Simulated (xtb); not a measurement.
# C5H6 ([1.1.1]propellane): GFN1-xTB

Aim: the solvation energy at fixed shape (GBSA, acetonitrile) of C5H6 ([1.1.1]propellane) at GFN1-xTB, from 2 runs. 

Program for the calculation: xtb 6.7.1 later snapshot.

## 1. Starting point

C5H6 has 11 atoms, charge 0, and is taken as a singlet. As SMILES, `C1C23CC12C3`. Geometry: relaxed at GFN2-xTB.

Bond lengths: C1–C2 1.510 Å, C2–C3 1.510 Å, C1–C4 1.510 Å, C2–C4 1.601 Å, C3–C4 1.510 Å, C2–C5 1.510 Å, C4–C5 1.510 Å, C1–H6 1.083 Å, C1–H7 1.083 Å, C3–H8 1.083 Å, C3–H9 1.083 Å, C5–H10 1.083 Å, C5–H11 1.083 Å. Some angles: C1–C2–C3 94.5°, C1–C2–C4 58.0°, C1–C2–C5 94.5°, C3–C2–C4 58.0°, C3–C2–C5 94.5°, C4–C2–C5 58.0°, C2–C1–C4 64.0°, C2–C3–C4 64.0°, C1–C4–C2 58.0°, C1–C4–C3 94.5°.

## 2. The energy at GFN1-xTB

Contents of input.inp:

```
$chrg 0
$spin 0
$end
```

Contents of struc.xyz:

```xyz
11

C     -0.571220     1.125440    -0.213890
C     -0.703290    -0.373330    -0.085700
C      0.094570    -0.452810     1.193930
C      0.702670     0.372410     0.085510
C      0.475900    -0.672970    -0.980100
H     -0.991730     1.738080     0.573890
H     -0.680310     1.558940    -1.200420
H      0.565760    -1.397280     1.436070
H     -0.288470     0.071100     2.060850
H      0.426540    -0.340060    -2.009380
H      0.969580    -1.629520    -0.860750
```

Started as:

```sh
xtb --input input.inp --gfn 1 -- struc.xyz > out.txt
```

What it wrote:

```text
* xtb version 6.7.1
[...]
          :  # basis functions                  32          :
[...]
          :  # electrons                        26          :
[...]
          :  Hamiltonian                  GFN1-xTB          :
[...]
          :  net charge                          0          :
          :  unpaired electrons                  0          :
[...]
   *** convergence criteria satisfied after 8 iterations ***
[...]
         ::                     SUMMARY                     ::
         :::::::::::::::::::::::::::::::::::::::::::::::::::::
         :: total energy             -13.679397084527 Eh    ::
         :: gradient norm              0.017585166602 Eh/a0 ::
         :: HOMO-LUMO gap              4.255804345607 eV    ::
         ::.................................................::
         :: SCC energy               -13.874614768177 Eh    ::
         :: -> electrostatic           0.000906762034 Eh    ::
         :: repulsion energy           0.198376372903 Eh    ::
         :: dispersion energy         -0.003158689253 Eh    ::
         :: halogen bond corr.         0.000000000000 Eh    ::
         :: add. restraining           0.000000000000 Eh    ::
         :: total charge               0.000000000000 e     ::
         :::::::::::::::::::::::::::::::::::::::::::::::::::::
[...]
        13        2.0000           -0.4153803             -11.3031 (HOMO)
        14                         -0.2589824              -7.0473 (LUMO)
[...]
     #   Z sym  total        # sym  WBO       # sym  WBO       # sym  WBO
 ---------------------------------------------------------------------------
     1   6      3.989 --     4      0.980     2      0.980     6      0.979
                             7      0.979
     2   6      3.594 --     5      0.980     1      0.980     3      0.980
                             4      0.606
     3   6      3.989 --     4      0.980     2      0.980     8      0.980
                             9      0.979
     4   6      3.595 --     3      0.980     1      0.980     5      0.980
                             2      0.606
     5   6      3.989 --     4      0.980     2      0.980    10      0.979
                            11      0.979
     6   1      1.020 --     1      0.979
     7   1      1.020 --     1      0.979
     8   1      1.020 --     3      0.980
[...]
          | TOTAL ENERGY              -13.679397084527 Eh   |
          | GRADIENT NORM               0.017585166602 Eh/α |
          | HOMO-LUMO GAP               4.255804345607 eV   |
           -------------------------------------------------
[...]
```

Standard error:

```text
normal termination of xtb
```

It took 0.017 s on 1 thread of Arm Neoverse V2, shared host.

## 3. A single-point energy at GFN1-xTB (GBSA acetonitrile)

Contents of start.xyz:

```xyz
11

C     -0.57122     1.12544    -0.21389
C     -0.70329    -0.37333    -0.08570
C      0.09457    -0.45281     1.19393
C      0.70267     0.37241     0.08551
C      0.47590    -0.67297    -0.98010
H     -0.99173     1.73808     0.57389
H     -0.68031     1.55894    -1.20042
H      0.56576    -1.39728     1.43607
H     -0.28847     0.07110     2.06085
H      0.42654    -0.34006    -2.00938
H      0.96958    -1.62952    -0.86075
```

Started as:

```sh
xtb start.xyz -c 0 --gfn 1 --scc --gbsa acetonitrile -P 1 > run.log 2> xtb.err
```

What it wrote (excerpt; [...] marks lines left out):

```text
* xtb version 6.7.1
[...]
      * Solvation model:               GBSA
        Solvent                        acetonitrile
[...]
        Solvent mass                       4.1050E+01 g/mol
[...]
          :  # basis functions                  32          :
[...]
          :  # electrons                        26          :
[...]
          :  Hamiltonian                  GFN1-xTB          :
[...]
          :  net charge                          0          :
          :  unpaired electrons                  0          :
[...]
   *** convergence criteria satisfied after 8 iterations ***
[...]
         ::                     SUMMARY                     ::
         :::::::::::::::::::::::::::::::::::::::::::::::::::::
         :: total energy             -13.683450444018 Eh    ::
         :: w/o Gsasa/hb/shift       -13.679930786354 Eh    ::
         :: gradient norm              0.016625106618 Eh/a0 ::
         :: HOMO-LUMO gap              4.262798437317 eV    ::
         ::.................................................::
         :: SCC energy               -13.878668127668 Eh    ::
         :: -> electrostatic           0.001020519514 Eh    ::
         :: -> Gsolv                  -0.004087941379 Eh    ::
         ::    -> Gelec               -0.000568283715 Eh    ::
         ::    -> Gsasa               -0.007531252666 Eh    ::
         ::    -> Ghb                 -0.000208592260 Eh    ::
         ::    -> Gshift               0.004220187262 Eh    ::
         :: repulsion energy           0.198376372903 Eh    ::
         :: dispersion energy         -0.003158689253 Eh    ::
         :: halogen bond corr.         0.000000000000 Eh    ::
[...]
        13        2.0000           -0.4161686             -11.3245 (HOMO)
        14                         -0.2595136              -7.0617 (LUMO)
[...]
          | TOTAL ENERGY              -13.683450444018 Eh   |
          | GRADIENT NORM               0.016625106618 Eh/α |
          | HOMO-LUMO GAP               4.262798437317 eV   |
           -------------------------------------------------
[...]
```

Standard error:

```text
normal termination of xtb
```

Run time: 0.017 s. Hardware: 1 thread of Arm Neoverse V2, shared host.

## 4. Outcome

At GFN1-xTB:

| quantity | value |
| --- | --- |
| gas phase: total energy | -13.67940 Eh |
| gas phase: dipole moment | 0.00 D |
| gas phase: HOMO energy | -11.30 eV |
| gas phase: LUMO energy | -7.05 eV |
| gas phase: HOMO–LUMO gap | 4.26 eV |
| gas phase: dispersion energy | -8.29 kJ/mol |
| GBSA, acetonitrile: total energy | -13.68345 Eh |
| GBSA, acetonitrile: dipole moment | 0.00 D |
| GBSA, acetonitrile: HOMO energy | -11.32 eV |
| GBSA, acetonitrile: LUMO energy | -7.06 eV |
| GBSA, acetonitrile: HOMO–LUMO gap | 4.26 eV |
| GBSA, acetonitrile: dispersion energy | -8.29 kJ/mol |
| GBSA, acetonitrile: solvent term in the energy | -10.7 kJ/mol |
| energy change from gas to solvent at fixed shape | -0.110 eV |

In words: The solvent model (GBSA, acetonitrile) lowers the energy by 0.11 eV (−10.6 kJ/mol) at the same shape.
